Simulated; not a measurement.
Molecule: CN, charge 0, multiplicity 2. 
Structure (B3LYP-D3(BJ)/def2-TZVP minimum search):
SMILES: [C][N]
```xyz
2

C      0.0000     0.0000    -0.6258
N      0.0000     0.0000     0.5364
```
Charge 0, spin multiplicity 2.

Basis-set convergence of Hartree-Fock and CCSD(T) correlation energies (hartree) with the program. Valence correlation only, unless marked. Open shells are spin-unrestricted. No spin-orbit coupling. No relativistic terms.

The UHF reference is spin-contaminated (<S^2> 0.37 over the pure value in the largest basis). The T1 diagnostic of CCSD in the largest basis is 0.086, which is high, so the coupled-cluster rows are less sure than usual.

| basis | functions | E(HF) | E(corr, CCSD(T)) |
|---|---|---|---|
| aug-cc-pVDZ | 46 | -92.21713 | -0.28425 |
| aug-cc-pVTZ | 92 | -92.23620 | -0.33443 |
| aug-cc-pVQZ | 160 | -92.24184 | -0.34990 |

Extrapolating the two largest sets (X = 3 and 4) as X^-3: E(corr) = (64·(-0.34990) - 27·(-0.33443))/37 = -0.3612 Eh, an estimate of the basis-set limit. The largest set recovers 96.9 % of it, the smallest 78.7 %.
